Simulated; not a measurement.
Reading a saddle point

A first-order saddle point of SiH₅F, closed shell, PBE0-D4/def2-TZVP, with one imaginary mode of 1132i cm⁻¹:

| atom | x (Å) | y (Å) | z (Å) |
| --- | --- | --- | --- |
| Si1 | -0.3265 | 0.3239 | -0.0623 |
| H2 | 0.5919 | -0.8942 | -0.8035 |
| H3 | -0.8977 | 0.4770 | -1.4383 |
| H4 | -1.4781 | -0.0934 | 0.7626 |
| H5 | 0.3197 | 1.6247 | 0.2047 |
| H6 | 0.9267 | -0.9415 | 0.1072 |
| F7 | 0.8639 | -0.4964 | 1.2296 |

Computed with an electronic-structure code (basis: def2-TZVPP and def2-QZVPP); correlated methods freeze the cores. Extrapolation: Hartree–Fock as exp(−7.88 √X), correlation as X^−2.97.

(1) Which contacts change along the imaginary mode, and what lies on either side? (A judgement: the text doesn't fix the answer.)

(2) Which side is lower, and how far does the saddle lie above each? (To be estimated.)

The T1 diagnostic stays at or below 0.014.

## Answers

(1) The calculation gives: The step is SiH₄ + HF → SiH₃F ([F][SiH3]) + H₂, with the molecules in contact on both sides. Shortening one way: Si1–F7, H2–H6; lengthening the same way: Si1–H2, H6–F7.
| pair | one side (Å) | saddle (Å) | other side (Å) |
| --- | --- | --- | --- |
| Si1–F7 | 3.54 | 1.94 | 1.60 |
| H2–H6 | 1.78 | 0.97 | 0.75 |
| Si1–H2 | 1.49 | 1.70 | 4.22 |
| H6–F7 | 0.93 | 1.21 | 2.65 |

(2) Computed: The side with Si1–F7, H2–H6 short is lower by 102.1 kJ/mol; the saddle lies 250.8 kJ/mol above it and 148.8 kJ/mol above the other (CCSD(T) at an estimated basis limit (MP2 extrapolated from triple and quadruple zeta, plus CCSD(T) − MP2 in triple zeta); electronic energies).

Labels in which every atom is bracketed show which atoms are joined, not bond orders.

For scale, one of the runs: CCSD(T)/def2-TZVPP, 143 basis functions, launched by `dft run in.yaml --threads 2 --pin off --events-out ev --progress --plain --max-ram 4352MiB`. The run took 10 s on 2 CPU threads of an Arm Neoverse V1 (shared host), with 0.81 GiB of host memory at its peak.
